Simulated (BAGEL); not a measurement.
# C2H2F2O (SMILES FC1OC1F): levels of theory compared

Wanted: a comparison of 3 runs (HF/STO-3G, HF/3-21G, HF/6-31G*) of C2H2F2O. 

The calculation is run with BAGEL 1.2.2.

19 further runs of the same task are left out: 1 that didn't finish, 18 set aside as unsound or not needed.

## 1. The system as given

C2H2F2O has 7 atoms, charge 0, and is taken as a singlet. As SMILES, `FC1OC1F`. One bond was lengthened or shortened from a relaxed shape.

Bond lengths: F1–C2 1.341 Å, C2–O3 1.396 Å, C2–C4 1.451 Å, O3–C4 1.396 Å, C4–F5 1.341 Å, C2–H6 1.086 Å, C4–H7 1.249 Å. Some angles: F1–C2–O3 115.6°, F1–C2–C4 118.3°, O3–C2–C4 58.7°, C2–O3–C4 62.7°, C2–C4–O3 58.7°, C2–C4–F5 118.3°, O3–C4–F5 115.6°, F1–C2–H6 111.5°, O3–C2–H6 117.0°, C4–C2–H6 125.3°.

## 2. A single-point energy at HF/STO-3G (density fitting with qzvpp-jkfit) (run 1)

hf.json

```json
{ "bagel": [

{
  "title": "molecule",
  "basis": "sto-3g",
  "df_basis": "qzvpp-jkfit",
  "angstrom": "true",
  "geometry": [
    { "atom": "F", "xyz": [   -1.825831,    0.241380,    0.540119 ] },
    { "atom": "C", "xyz": [   -0.583531,   -0.264220,    0.533819 ] },
    { "atom": "O", "xyz": [   -0.236131,   -0.993520,   -0.604381 ] },
    { "atom": "C", "xyz": [    0.365369,    0.254380,   -0.434281 ] },
    { "atom": "F", "xyz": [   -0.045631,    1.214280,   -1.276081 ] },
    { "atom": "H", "xyz": [   -0.325831,   -0.698320,    1.495719 ] },
    { "atom": "H", "xyz": [    1.606300,    0.271400,   -0.291800 ] }
  ]
},
{
  "title": "hf"
},
{
  "title": "print",
  "file": "orbitals.molden",
  "orbitals": "true"
}

]}
```

The run is started by

```console
$ BAGEL_NUM_THREADS=1 BAGEL hf.json > hf.out
```

What it wrote:

```text
* using 1 threads per process

  ===============================================================
  ===============================================================

  *** Geometry ***

  { "atom" : "F", "xyz" : [     -3.450321,      0.456142,      1.020677 ] },
  { "atom" : "C", "xyz" : [     -1.102714,     -0.499303,      1.008772 ] },
  { "atom" : "O", "xyz" : [     -0.446223,     -1.877481,     -1.142115 ] },
  { "atom" : "C", "xyz" : [      0.690447,      0.480709,     -0.820672 ] },
  { "atom" : "F", "xyz" : [     -0.086230,      2.294657,     -2.411444 ] },
  { "atom" : "H", "xyz" : [     -0.615731,     -1.319634,      2.826499 ] },
  { "atom" : "H", "xyz" : [      3.035467,      0.512872,     -0.551422 ] },

  Number of auxiliary basis functions:      417

  Since a DF basis is specified, we compute 2- and 3-index integrals:
    o Being stored without compression. Storage requirement is 0.002 GB

  Number of basis functions:       27
  Number of electrons      :       40

    * METHOD: MOLECULE                             0.10

  *** RHF ***

  === Nuclear Repulsion ===
   184.2147438821

      * DIIS with orbital gradients will be used.

  === RHF iteration (sto-3g) ===
      0       -345.63448544          0.02924387           0.01
      1       -345.79956073          0.01071009           0.01
      2       -345.82021754          0.00182576           0.01
      3       -345.82177922          0.00048114           0.01
      4       -345.82187681          0.00008745           0.01
      5       -345.82188036          0.00000872           0.01
      6       -345.82188039          0.00000251           0.01
      7       -345.82188040          0.00000080           0.01
      8       -345.82188040          0.00000021           0.01
      9       -345.82188040          0.00000005           0.01
     10       -345.82188040          0.00000001           0.01
     11       -345.82188040          0.00000000           0.01
    * SCF iteration converged.

    * Permanent dipole moment:
           (   -0.557592,    -0.036232,    -0.549403) a.u.

    * METHOD: HF                                   0.18

    * METHOD: PRINT                                0.00

  ===============================================================
```

It took 0.44 s on 1 thread of Arm Neoverse V2, shared host.

## 3. The energy at HF/3-21G (density fitting with qzvpp-jkfit) (run 2)

job.json

```json
{ "bagel" : [

{
  "title" : "molecule",
  "basis" : "3-21g",
  "df_basis" : "qzvpp-jkfit",
  "angstrom" : true,
  "geometry" : [
    { "atom" : "F", "xyz" : [   -1.825831,    0.241380,    0.540119 ] },
    { "atom" : "C", "xyz" : [   -0.583531,   -0.264220,    0.533819 ] },
    { "atom" : "O", "xyz" : [   -0.236131,   -0.993520,   -0.604381 ] },
    { "atom" : "C", "xyz" : [    0.365369,    0.254380,   -0.434281 ] },
    { "atom" : "F", "xyz" : [   -0.045631,    1.214280,   -1.276081 ] },
    { "atom" : "H", "xyz" : [   -0.325831,   -0.698320,    1.495719 ] },
    { "atom" : "H", "xyz" : [    1.606300,    0.271400,   -0.291800 ] }
  ]
},
{ "title" : "hf" },
{ "title" : "print", "file" : "orbitals.molden", "orbitals" : true }

]}
```

The run is started by

```console
$ BAGEL_NUM_THREADS=1 BAGEL job.json > job.out
```

What it wrote:

```text
* using 1 threads per process

  ===============================================================
  ===============================================================

  *** Geometry ***

  { "atom" : "F", "xyz" : [     -3.450321,      0.456142,      1.020677 ] },
  { "atom" : "C", "xyz" : [     -1.102714,     -0.499303,      1.008772 ] },
  { "atom" : "O", "xyz" : [     -0.446223,     -1.877481,     -1.142115 ] },
  { "atom" : "C", "xyz" : [      0.690447,      0.480709,     -0.820672 ] },
  { "atom" : "F", "xyz" : [     -0.086230,      2.294657,     -2.411444 ] },
  { "atom" : "H", "xyz" : [     -0.615731,     -1.319634,      2.826499 ] },
  { "atom" : "H", "xyz" : [      3.035467,      0.512872,     -0.551422 ] },

  Number of auxiliary basis functions:      417

  Since a DF basis is specified, we compute 2- and 3-index integrals:
    o Being stored without compression. Storage requirement is 0.008 GB

  Number of basis functions:       49
  Number of electrons      :       40

    * METHOD: MOLECULE                             0.10

  *** RHF ***

  === Nuclear Repulsion ===
   184.2147438821

      * DIIS with orbital gradients will be used.

  === RHF iteration (3-21g) ===
      0       -348.43831007          0.03091787           0.02
      1       -348.56085394          0.01994756           0.02
      2       -348.61937797          0.00198608           0.02
      3       -348.62090607          0.00063782           0.02
      4       -348.62102033          0.00024426           0.02
      5       -348.62104864          0.00003970           0.02
      6       -348.62104957          0.00000707           0.02
      7       -348.62104959          0.00000214           0.02
      8       -348.62104959          0.00000077           0.02
      9       -348.62104959          0.00000024           0.02
     10       -348.62104959          0.00000010           0.02
     11       -348.62104959          0.00000004           0.02
     12       -348.62104959          0.00000001           0.02
     13       -348.62104959          0.00000000           0.02
    * SCF iteration converged.

    * Permanent dipole moment:
           (   -0.976924,     0.003046,    -0.989936) a.u.

    * METHOD: HF                                   0.35

    * METHOD: PRINT                                0.00

  ===============================================================
```

Wall time 0.62 s (1 thread of Arm Neoverse V2, shared host).

## 4. A single-point energy at HF/6-31G(d) (density fitting with qzvpp-jkfit, spherical functions) (run 3)

input.json

```json
{ "bagel": [

{
  "title": "molecule",
  "basis": "6-31gs.json",
  "df_basis": "qzvpp-jkfit",
  "angstrom": "true",
  "geometry": [
    { "atom": "F", "xyz": [   -1.825831,    0.241380,    0.540119 ] },
    { "atom": "C", "xyz": [   -0.583531,   -0.264220,    0.533819 ] },
    { "atom": "O", "xyz": [   -0.236131,   -0.993520,   -0.604381 ] },
    { "atom": "C", "xyz": [    0.365369,    0.254380,   -0.434281 ] },
    { "atom": "F", "xyz": [   -0.045631,    1.214280,   -1.276081 ] },
    { "atom": "H", "xyz": [   -0.325831,   -0.698320,    1.495719 ] },
    { "atom": "H", "xyz": [    1.606300,    0.271400,   -0.291800 ] }
  ]
},
{
  "title": "hf"
},
{
  "title": "print",
  "file": "orbitals.molden",
  "orbitals": "true"
}

]}
```

The basis set 6-31G* is read from a file made from the Basis Set Exchange's data (not shown).

The run is started by

```console
$ BAGEL_NUM_THREADS=1 BAGEL input.json > input.out
```

What it wrote:

```text
* using 1 threads per process

  ===============================================================
  ===============================================================

  *** Geometry ***

  { "atom" : "F", "xyz" : [     -3.450321,      0.456142,      1.020677 ] },
  { "atom" : "C", "xyz" : [     -1.102714,     -0.499303,      1.008772 ] },
  { "atom" : "O", "xyz" : [     -0.446223,     -1.877481,     -1.142115 ] },
  { "atom" : "C", "xyz" : [      0.690447,      0.480709,     -0.820672 ] },
  { "atom" : "F", "xyz" : [     -0.086230,      2.294657,     -2.411444 ] },
  { "atom" : "H", "xyz" : [     -0.615731,     -1.319634,      2.826499 ] },
  { "atom" : "H", "xyz" : [      3.035467,      0.512872,     -0.551422 ] },

  Number of auxiliary basis functions:      417

  Since a DF basis is specified, we compute 2- and 3-index integrals:
    o Being stored without compression. Storage requirement is 0.018 GB

  Number of basis functions:       74
  Number of electrons      :       40

    * METHOD: MOLECULE                             0.14

  *** RHF ***

  === Nuclear Repulsion ===
   184.2147438821

      * DIIS with orbital gradients will be used.

  === RHF iteration (6-31gs.json) ===
      0       -350.30957093          0.02527285           0.03
      1       -350.46164852          0.01738771           0.03
      2       -350.55681380          0.00177259           0.03
      3       -350.55876733          0.00055803           0.03
      4       -350.55892798          0.00019633           0.03
      5       -350.55895986          0.00006883           0.03
      6       -350.55896342          0.00002588           0.03
      7       -350.55896394          0.00000427           0.03
      8       -350.55896395          0.00000188           0.03
      9       -350.55896395          0.00000069           0.03
     10       -350.55896395          0.00000020           0.03
     11       -350.55896395          0.00000009           0.03
     12       -350.55896395          0.00000003           0.03
     13       -350.55896395          0.00000001           0.03
     14       -350.55896395          0.00000000           0.03
    * SCF iteration converged.

    * Permanent dipole moment:
           (   -0.858189,     0.032887,    -0.863148) a.u.

    * METHOD: HF                                   0.59

    * METHOD: PRINT                                0.01

  ===============================================================
```

It took 0.9 s on 1 thread of Arm Neoverse V2, shared host; peak memory 0.091 GiB.

## 5. All runs side by side

| run | level | energy (Eh) | dipole moment (D) | HOMO energy (eV) | LUMO energy (eV) | wall time |
| --- | --- | --- | --- | --- | --- | --- |
| 1 | HF/STO-3G (density fitting with qzvpp-jkfit) | -345.821880 | 1.99 | -9.71 | 12.06 | 0.44 s |
| 2 | HF/3-21G (density fitting with qzvpp-jkfit) | -348.621050 | 3.54 | -12.72 | 6.20 | 0.62 s |
| 3 | HF/6-31G* (density fitting with qzvpp-jkfit, spherical functions) | -350.558964 | 3.09 | -12.71 | 5.94 | 0.9 s |

## 6. Results

```
            quantity          value
 run 3: total energy  -350.55896 Eh
run 3: dipole moment         3.09 D
  run 3: HOMO energy      -12.71 eV
  run 3: LUMO energy        5.94 eV
run 3: HOMO–LUMO gap       18.64 eV
```

What this shows: The dipole moment (its size) runs from 1.99 D (HF/STO-3G) to 3.54 D (HF/3-21G). The HOMO–LUMO gap runs from 18.64 eV (HF/6-31G*) to 21.77 eV (HF/STO-3G). In run 1 the basis is minimal, so the values are rough. All runs together took 2 s, the longest 0.9 s.
